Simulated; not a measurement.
Results of r²SCAN (PAW) for rock-salt NbC.

Run with plane-wave cutoff 600 eV, 26×26×26 k mesh, Fermi–Dirac smearing of width 0.076 eV, no spin polarisation, scalar-relativistic PAW data made under PBE.

Computed at the level's own relaxed cell.

Hill averages of the elastic tensor: K = 311.2 GPa, G = 212.5 GPa. Volume 11.252 Å³/atom, mean atomic mass 52.459 u.

### Question
Work out the density, the sound velocities of a polycrystal and the elastic Debye temperature, and Pugh's ratio at this level.

### Answer
ρ = 1.66054 × 52.459/11.252 = 7.742 g/cm³. v_l = √[(K + 4G/3)/ρ] = 8.763 km/s and v_t = √(G/ρ) = 5.239 km/s. The mean follows from 3/v_m³ = 1/v_l³ + 2/v_t³: v_m = 5.798 km/s. Θ_D = (ħ/k_B) v_m (6π²/V)^(1/3) = 76.38 K Å s/km × 5.798 × 1.7394 Å⁻¹ = 770 K, counting all atoms of the cell. K/G = 1.46, to be set beside Pugh's rough bound of 1.75 between brittle and ductile metals.
